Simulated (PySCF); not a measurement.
Functional benchmark on one molecule

Molecule: SMILES Clc1cccs1, C₄H₃ClS.

Bonds (- single, = double, # triple, : aromatic): Cl1-C2 1.711 Å, C2:C3 1.370 Å, C3:C4 1.423 Å, C4:C5 1.369 Å, C5:S6 1.720 Å, S6:C2 1.728 Å. C3 carries H7; C4 carries H8; C5 carries H9.

Geometry PBE0-D3(BJ)/def2-SVP throughout; GIAO in PySCF, gas phase, one conformer, non-relativistic; equivalent atoms averaged; basis pcSseg-2.

Reference values (estimated from measurements, as parent shift plus tabulated substituent increments; solution, not stated per compound (mostly CDCl3 or CCl4); Pretsch, Buehlmann, Badertscher, Structure Determination of Organic Compounds, 4th ed. (2009)): δ(H7) = 6.79 ppm, δ(H8) = 6.74 ppm, δ(H9) = 6.92 ppm. Computed shifts are taken against TMS, calculated as an isolated molecule at each level.

**Question.** How do the functionals HF, LDA, PBE, BLYP, BP86, OPBE, KT2, KT3, B97-D, B3LYP, PBE0, mPW1PW91, WP04, B97-2, BHandHLYP, CAM-B3LYP, wB97X-D, LC-wPBE perform against the reference? Times are CPU seconds on shared hosts with different chips, so compare them loosely; the GGAs took longer than the global hybrids here, which isn't the general rule, and the cause wasn't traced.

**Answer.** 
```
functional                    kind    H7    H8    H9  mean abs. error H  core-s
        HF            Hartree–Fock  7.16  7.02  7.30               0.34      20
       LDA                     LDA  7.04  7.07  7.02               0.23      37
       PBE                     GGA  6.99  7.02  6.97               0.18      46
      BLYP                     GGA  6.94  6.94  6.90               0.12      46
      BP86                     GGA  6.97  7.00  6.96               0.16      46
      OPBE                     GGA  7.03  7.10  7.05               0.24      47
       KT2                     GGA  6.92  6.94  6.91               0.11      45
       KT3                     GGA  6.92  6.94  6.92               0.11      44
     B97-D                     GGA  6.93  6.96  6.92               0.12      43
     B3LYP           global hybrid  7.01  6.98  7.04               0.19      30
      PBE0           global hybrid  7.08  7.07  7.13               0.28      29
  mPW1PW91           global hybrid  7.06  7.05  7.12               0.26      29
      WP04           global hybrid  6.81  6.79  6.92               0.02      25
     B97-2           global hybrid  7.03  7.03  7.08               0.23      24
 BHandHLYP           global hybrid  7.09  7.02  7.18               0.28      25
 CAM-B3LYP  range-separated hybrid  7.09  7.02  7.16               0.27      32
   wB97X-D  range-separated hybrid  7.09  7.05  7.19               0.29      33
   LC-wPBE  range-separated hybrid  7.16  7.09  7.32               0.37      39
```

For ¹H the closest is WP04 (0.02 ppm) and the furthest LC-wPBE (0.37 ppm). One molecule is a small sample, and vibrational and solvent effects are absent from the calculation.

Hardware used for the timed runs behind this: one thread of Arm Neoverse V1 or Arm Neoverse V2 (where recorded). Some machines were shared with other jobs.
